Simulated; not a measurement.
**A barrier at the coupled-cluster level**

Start structure (Si2H6O, closed shell), relaxed at PBE0-D4/def2-TZVP:

Si1  (-0.411, -0.783, 0.194)
O2  (0.961, -1.485, 0.794)
H3  (-0.954, -1.560, -0.960)
H4  (-1.490, -0.739, 1.224)
Si5  (0.166, 1.381, -0.478)
H6  (0.896, -2.386, 1.114)
H7  (-1.047, 2.052, -1.023)
H8  (0.673, 2.175, 0.673)
H9  (1.208, 1.346, -1.539)
(Å)

The step: Si₂H₆O ([OH][SiH2][SiH3]) → Si₂H₄ ([SiH][SiH3]) + H₂O (still joined by a long Si–O bond); bonds formed: O2–H3; bonds broken: Si1–H3; bonds weakened to dative contacts: Si1–O2. Basis: def2-TZVPP and def2-QZVPP; cores frozen in the correlated methods. Extrapolation: Hartree–Fock as exp(−7.88 √X), correlation as X^−2.97. Energies below are by CCSD(T) at an estimated basis limit (MP2 extrapolated from triple and quadruple zeta, plus CCSD(T) − MP2 in triple zeta).

Q: What are the electronic barrier and the energy of the step, from the start structure to the end structure? (Judge from chemistry; the value comes from the calculation.)

A: By the calculation: Barrier 333.4 kJ/mol; step energy 234.3 kJ/mol (uphill); reverse barrier, their difference, 99.1 kJ/mol. Barrier and step energy count from the start structure, the reverse barrier from the end structure.

The saddle point: One imaginary mode of 1526i cm⁻¹.
```json
{"pair": "O2–H3", "start (Å)": "2.60", "saddle (Å)": "1.26", "end (Å)": "0.96"}
{"pair": "Si1–O2", "start (Å)": "1.65", "saddle (Å)": "1.91", "end (Å)": "2.06"}
{"pair": "Si1–H3", "start (Å)": "1.49", "saddle (Å)": "1.63", "end (Å)": "2.58"}
```

Zero-point energy (harmonic, PBE0-D4): ZPE is 145.5 kJ/mol at the start and 136.5 kJ/mol at the saddle, so the barrier goes from 333.4 to 324.3 kJ/mol.

First-order rate constant out of the start structure at 698 K by transition-state theory, with harmonic vibrational free energies alone and no tunnelling: ΔA‡ = 324.7 kJ/mol, so k = (kB T/h) exp(−ΔA‡/kB T) ≈ 10^-11 s⁻¹ (an order of magnitude at best: rotation, the number of equivalent paths and anharmonicity are left out).

T1 diagnostic: at most 0.016. The restricted Hartree–Fock reference is unstable towards an unrestricted one at one or more of these structures.

Losses and insertions of silylenes and their heavier kin drive the gas-phase chemistry of silicon and germanium vapour deposition.

Labels in which every atom is bracketed show which atoms are joined, not bond orders.

For scale, one of the runs: CCSD(T)/def2-TZVPP, 199 basis functions, launched by `dft run in.yaml --threads 2 --pin off --events-out ev --progress --plain --max-ram 4352MiB`. Hardware: 2 CPU threads of an Intel Xeon 6975P-C, shared host. Wall time 25 s; peak host memory 2.4 GiB.
